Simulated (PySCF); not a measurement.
Isomers of C5H12O, from PBE0-D3(BJ)/def2-SVP geometry optimisation, gas phase in PySCF. One conformer each, no zero-point energy, no frequencies.

Problem. Which is lowest in electronic energy at this level?
A. `[CH3:1][CH2:2][C:3]([CH3:4])([CH3:5])[OH:6]` with C1–C2–C3–C4 -177°, C2–C3–O6–H -63° (tert-pentyl-alcohol): A = 4566, B = 2619, C = 2545 MHz, dipole 1.44 D
B. `[CH3:1][CH2:2][C@H:3]([CH3:4])[CH2:5][OH:6]` with C1–C2–C3–C4 -175°, C2–C3–C5–O6 56°, C3–C5–O6–H 62°: A = 4009, B = 2807, C = 1999 MHz, dipole 1.53 D
C. `[CH3:1][CH2:2][CH2:3][O:4][CH2:5][CH3:6]` with C1–C2–C3–O4 180°, C2–C3–O4–C5 180°, C3–O4–C5–C6 -179°: A = 15855, B = 1277, C = 1228 MHz, dipole 0.97 D
D. `[CH3:1][CH2:2][CH2:3][C@@H:4]([CH3:5])[OH:6]` with C1–C2–C3–C4 180°, C2–C3–C4–C5 178°, C3–C4–O6–H 176° (2-pentanol): A = 7336, B = 1749, C = 1521 MHz, dipole 1.51 D
E. `[CH3:1][CH2:2][C@H:3]([CH3:4])[O:5][CH3:6]` with C1–C2–C3–C4 -177°, C2–C3–O5–C6 -161°: A = 4592, B = 2660, C = 1843 MHz, dipole 1.14 D
F. `[CH3:1][CH2:2][O:3][CH:4]([CH3:5])[CH3:6]` with C1–C2–O3–C4 -175°, C2–O3–C4–C5 161°: A = 6786, B = 1949, C = 1652 MHz, dipole 1.08 D

Solution. A. That is tert-pentyl-alcohol, `CCC(C)(C)O`, 2.8 kcal/mol below the next.

```tsv
SMILES	mapped SMILES	E (Eh)	relative (kcal/mol)	relative (kJ/mol)	dipole (D)
CCC(C)(C)O	[CH3:1][CH2:2][C:3]([CH3:4])([CH3:5])[OH:6]	-272.47655	0.0	0.0	1.44
CCC[C@@H](C)O	[CH3:1][CH2:2][CH2:3][C@@H:4]([CH3:5])[OH:6]	-272.47213	2.8	11.6	1.51
CC[C@H](C)CO	[CH3:1][CH2:2][C@H:3]([CH3:4])[CH2:5][OH:6]	-272.46798	5.4	22.5	1.53
CCOC(C)C	[CH3:1][CH2:2][O:3][CH:4]([CH3:5])[CH3:6]	-272.46270	8.7	36.4	1.08
CCCOCC	[CH3:1][CH2:2][CH2:3][O:4][CH2:5][CH3:6]	-272.45904	11.0	46.0	0.97
CC[C@H](C)OC	[CH3:1][CH2:2][C@H:3]([CH3:4])[O:5][CH3:6]	-272.45883	11.1	46.5	1.14
```

As drawn, the lowest has an O–H bond, which the highest lacks.

Cost: 6 timed runs behind this (PBE0-D3(BJ)/def2-SVP geometry optimisation; inputs of 18 atoms) took 21 s to 2 min of wall time each (median 1.7 min), on one thread of Arm Neoverse N1 (where recorded). Some hosts were shared with other jobs.
